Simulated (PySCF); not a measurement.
Gas-phase reaction: 4 C₃H₄ (cyclic) + C₄H₈ (1-butene) ⇌ 4 C₄H₆ (butadiene)

Computed with PySCF and rigid-rotor harmonic-oscillator thermochemistry at 1 bar. Table values come from the NASA 1993 polynomials. S°(298 K) at PBE0/def2-TZVP differs from the NASA 1993 table for C₄H₈ (1-butene) (-15 J/mol/K); whether the harmonic model or the table's entry is off was not settled. † marks an energy on the PBE0/def2-TZVP geometry and frequencies; other levels use their own. MP2 freezes the core. 6-31G* has spherical d functions here. All species are closed-shell singlets. B3LYP is the form with VWN-RPA correlation. MP2 isn't extrapolated to the basis-set limit; its ΔH°(298 K) is -625.6 kJ in def2-SVP and -655.0 kJ in def2-TZVPP. The harmonic model lacks anharmonicity and excited electronic states, which grow with temperature; levels with a mode under 35 cm⁻¹ are left out. Internal rotation in C₄H₈ (1-butene), C₄H₆ (butadiene) is treated as a harmonic vibration of one conformer, which makes the entropy rough. The table's entry may be an old estimate for C₃H₄ (cyclic) (not checked at source).

```
level               ΔH°(298 K), kJ  minus table  ΔG°(1400 K), kJ
------------------  --------------  -----------  ---------------
table                       -667.9            -           -467.8
B3LYP/6-31G*                -692.5        -24.6           -482.0
B3LYP/def2-TZVP†            -710.9        -43.0           -503.1
HF/6-31G*                   -720.7        -52.8           -514.3
MP2/def2-SVP†               -625.6         42.3           -417.9
LDA/def2-TZVP†              -650.5         17.4           -442.8
ωB97M-V/def2-TZVP†          -653.3         14.6           -445.6
ωB97X-V/def2-TZVP†          -631.0         36.9           -423.2
```
